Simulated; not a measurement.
Basis-set extrapolation for C₃H₄F₂ (`C/C(F)=C/F`) (PBE0-D4/def2-TZVP geometry, frozen core). Multiplicity 1, RHF reference.

|  | def2-TZVPP | def2-QZVPP |
| --- | --- | --- |
| HF | -314.906945 | -314.921156 |
| MP2 correlation | -0.982997 | -1.063002 |
| CCSD(T) correlation | -1.045685 | -1.120846 |

Energies in hartree. Use E(X) = E(∞) + A·exp(−7.88·√X) for Hartree–Fock and E(X) = E(∞) + B·X^(−2.97) for correlation, with X = 3 and 4.

Q: What is the CCSD(T) energy at the basis-set limit?

A: HF limit: -314.921156 + (-0.014211) × 0.13774 = -314.92311. Correlation limit: -1.120846 + (-0.075161) × 0.74074 = -1.17652. Total: -316.09963 hartree, 385.9 kJ/mol below CCSD(T)/def2-TZVPP.

Wall-clock time of a run on this molecule: CCSD(T)/def2-QZVPP single point, 18 s. It ran on one NVIDIA H100 GPU, with 2 threads of AMD EPYC 7R13. Shared host and GPU; development build.
